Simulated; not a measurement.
Geometry (Å), basis def2-TZVP:
```xyz
7

C      0.02995     0.19116    -0.77992
Si     0.01072     0.17785     1.05818
H     -0.02355    -0.85425    -1.19557
H     -0.90046     0.70652    -1.16105
H      0.86686     0.73922    -1.18358
H     -1.16786    -0.47342     1.62071
H      1.22832    -0.49794     1.61456
```

Output of a run of the program:

```
Functional definition: B3LYP
integrals: 0.02 GiB planned
661 factors; their error is unknown
mean field: 0.24 GiB planned
mean field evaluation 1: about -8994.5572 eV, gradient 2.6e1 eV
mean field evaluation 2: about -8994.0081 eV, gradient 3.1e1 eV
mean field evaluation 4: about -8996.4447 eV, gradient 4.9e-1 eV
mean field evaluation 8: about -8996.4659 eV, gradient 2.2e-1 eV
mean field evaluation 16: about -8996.4660 eV, gradient 1.5e-5 eV
mean field -8996.46595737 eV, -330.6140259098 hartree, gradient 1.5e-5 eV, S^2 0.000000; 0 other end points of the search recorded, 0 dependent functions left out
the calculation of the forces begins
reference -8996.46619847 eV, -330.6140347700 hartree; 13, 13 occupied and 85, 85 virtual orbitals, 661 factors
relax step   1: F+E_penalty+E_count = -8996.65205639 eV  Δ(F+E_penalty+E_count) = +0.000e0 eV  max|allowed force component| = 2.918e0 eV/Å  Δτ_max = 0.0000 Å  (25 SCF iters, accepted)
these checks for a lower state are left out or cut short: starts, cluster_reference, orbital_swaps, neighbouring_geometries, increment
integrals: 0.02 GiB planned
661 factors; their error is unknown
mean field: 0.24 GiB planned
mean field -8997.08647253 eV, -330.6368294211 hartree, gradient 6.1e-6 eV, S^2 0.000000; 0 other end points of the search recorded, 0 dependent functions left out
the calculation of the forces begins
reference -8997.08671869 eV, -330.6368384675 hartree; 13, 13 occupied and 85, 85 virtual orbitals, 661 factors
relax step   2: F+E_penalty+E_count = -8997.27318060 eV  Δ(F+E_penalty+E_count) = -6.211e-1 eV  max|allowed force component| = 1.164e0 eV/Å  Δτ_max = 0.1948 Å  (33 SCF iters, accepted)
these checks for a lower state are left out or cut short: starts, cluster_reference, orbital_swaps, neighbouring_geometries, increment
integrals: 0.02 GiB planned
661 factors; their error is unknown
mean field: 0.24 GiB planned
mean field -8997.16600827 eV, -330.6397523059 hartree, gradient 2.1e-5 eV, S^2 0.000000; 0 other end points of the search recorded, 0 dependent functions left out
the calculation of the forces begins
reference -8997.16625325 eV, -330.6397613085 hartree; 13, 13 occupied and 85, 85 virtual orbitals, 661 factors
relax step   3: F+E_penalty+E_count = -8997.35419419 eV  Δ(F+E_penalty+E_count) = -8.101e-2 eV  max|allowed force component| = 7.195e-1 eV/Å  Δτ_max = 0.1372 Å  (27 SCF iters, accepted)
these checks for a lower state are left out or cut short: starts, cluster_reference, orbital_swaps, neighbouring_geometries, increment
integrals: 0.02 GiB planned
661 factors; their error is unknown
mean field: 0.24 GiB planned
mean field evaluation 32: about -8997.1616 eV, gradient 2.2e0 eV
mean field -8997.19362230 eV, -330.6407671026 hartree, gradient 1.1e-5 eV, S^2 0.000000; 0 other end points of the search recorded, 0 dependent functions left out
the calculation of the forces begins
reference -8997.19386908 eV, -330.6407761715 hartree; 13, 13 occupied and 85, 85 virtual orbitals, 661 factors
relax step   4: F+E_penalty+E_count = -8997.38051777 eV  Δ(F+E_penalty+E_count) = -2.632e-2 eV  max|allowed force component| = 9.591e-2 eV/Å  Δτ_max = 0.0632 Å  (28 SCF iters, accepted)
these checks for a lower state are left out or cut short: starts, cluster_reference, orbital_swaps, neighbouring_geometries, increment
integrals: 0.02 GiB planned
661 factors; their error is unknown
mean field: 0.24 GiB planned
mean field -8997.19551780 eV, -330.6408367609 hartree, gradient 9.0e-6 eV, S^2 0.000000; 0 other end points of the search recorded, 0 dependent functions left out
the calculation of the forces begins
reference -8997.19576377 eV, -330.6408458001 hartree; 13, 13 occupied and 85, 85 virtual orbitals, 661 factors
relax step   5: F+E_penalty+E_count = -8997.38281265 eV  Δ(F+E_penalty+E_count) = -2.295e-3 eV  max|allowed force component| = 3.746e-2 eV/Å  Δτ_max = 0.0175 Å  (29 SCF iters, accepted)
these checks for a lower state are left out or cut short: starts, cluster_reference, orbital_swaps, neighbouring_geometries, increment
integrals: 0.02 GiB planned
661 factors; their error is unknown
mean field: 0.24 GiB planned
mean field -8997.19560772 eV, -330.6408400654 hartree, gradient 8.7e-6 eV, S^2 0.000000; 0 other end points of the search recorded, 0 dependent functions left out
the calculation of the forces begins
reference -8997.19585345 eV, -330.6408490960 hartree; 13, 13 occupied and 85, 85 virtual orbitals, 661 factors
relax step   6: F+E_penalty+E_count = -8997.38302613 eV  Δ(F+E_penalty+E_count) = -2.135e-4 eV  max|allowed force component| = 6.587e-3 eV/Å  Δτ_max = 0.0099 Å  (29 SCF iters, accepted)
these checks for a lower state are left out or cut short: starts, cluster_reference, orbital_swaps, neighbouring_geometries, increment
integrals: 0.02 GiB planned
661 factors; their error is unknown
mean field: 0.24 GiB planned
mean field -8997.19560348 eV, -330.6408399098 hartree, gradient 1.3e-5 eV, S^2 0.000000; 0 other end points of the search recorded, 0 dependent functions left out
the calculation of the forces begins
reference -8997.19584920 eV, -330.6408489398 hartree; 13, 13 occupied and 85, 85 virtual orbitals, 661 factors
relax step   7: F+E_penalty+E_count = -8997.38303172 eV  Δ(F+E_penalty+E_count) = -5.596e-6 eV  max|allowed force component| = 2.448e-3 eV/Å  Δτ_max = 0.0012 Å  (21 SCF iters, accepted)
these checks for a lower state are left out or cut short: starts, cluster_reference, orbital_swaps, neighbouring_geometries, increment
integrals: 0.02 GiB planned
661 factors; their error is unknown
mean field: 0.24 GiB planned
mean field -8997.19560579 eV, -330.6408399947 hartree, gradient 1.7e-5 eV, S^2 0.000000; 0 other end points of the search recorded, 0 dependent functions left out
the calculation of the forces begins
reference -8997.19585151 eV, -330.6408490248 hartree; 13, 13 occupied and 85, 85 virtual orbitals, 661 factors
relax step   8: F+E_penalty+E_count = -8997.38303223 eV  Δ(F+E_penalty+E_count) = -5.062e-7 eV  max|allowed force component| = 3.777e-4 eV/Å  Δτ_max = 0.0002 Å  (17 SCF iters, accepted)
integrals: 0.02 GiB planned
661 factors; their error is unknown
mean field: 0.24 GiB planned
mean field evaluation 64: about -8997.1956 eV, gradient 4.9e-5 eV
mean field -8997.19560579 eV, -330.6408399946 hartree, gradient 4.9e-5 eV, S^2 0.000000; 1 other end points of the search recorded, 0 dependent functions left out
the calculation of the forces begins
reference -8997.19585151 eV, -330.6408490248 hartree; 13, 13 occupied and 85, 85 virtual orbitals, 661 factors
Total energy: -8997.38327795 eV, -330.6477368193 hartree
Atom 0 at    -0.002581     0.195174    -0.760395 Å, force     0.000378     0.000079     0.000120 eV/Å
Atom 1 at     0.020081     0.434799     1.205666 Å, force    -0.000202    -0.000023    -0.000060 eV/Å
Atom 2 at    -0.005250    -0.848177    -1.094799 Å, force    -0.000223    -0.000023    -0.000081 eV/Å
Atom 3 at    -0.887486     0.683825    -1.185913 Å, force    -0.000100     0.000039    -0.000089 eV/Å
Atom 4 at     0.871037     0.685853    -1.206432 Å, force    -0.000094    -0.000071     0.000027 eV/Å
Atom 5 at    -1.102768    -0.581741     1.520664 Å, force     0.000172    -0.000000    -0.000049 eV/Å
Atom 6 at     1.150938    -0.580597     1.494529 Å, force     0.000069    -0.000001     0.000132 eV/Å
Dipole moment:    -0.007429    -0.103089    -0.647032 e Å
```

Task: Write an input that produces this run.

Result: Several could match; the one computed here: 
Input:
```yaml
crystal:
  periodic: [false, false, false]
  atoms:
    - {symbol: C, position_ang: [0.02994619, 0.19115866, -0.77991610]}
    - {symbol: Si, position_ang: [0.01071617, 0.17784713, 1.05817619]}
    - {symbol: H, position_ang: [-0.02355148, -0.85425117, -1.19557061]}
    - {symbol: H, position_ang: [-0.90045508, 0.70651757, -1.16105260]}
    - {symbol: H, position_ang: [0.86685625, 0.73922292, -1.18358087]}
    - {symbol: H, position_ang: [-1.16786127, -0.47341857, 1.62070509]}
    - {symbol: H, position_ang: [1.22831919, -0.49794094, 1.61455895]}
basis:
  gaussian:
    orbitals: def2-TZVP
hamiltonian:
  xc: b3lyp
  dispersion: d3bj
total_charge: -1
relax: {f_tol: 0.002, max_steps: 150}
```
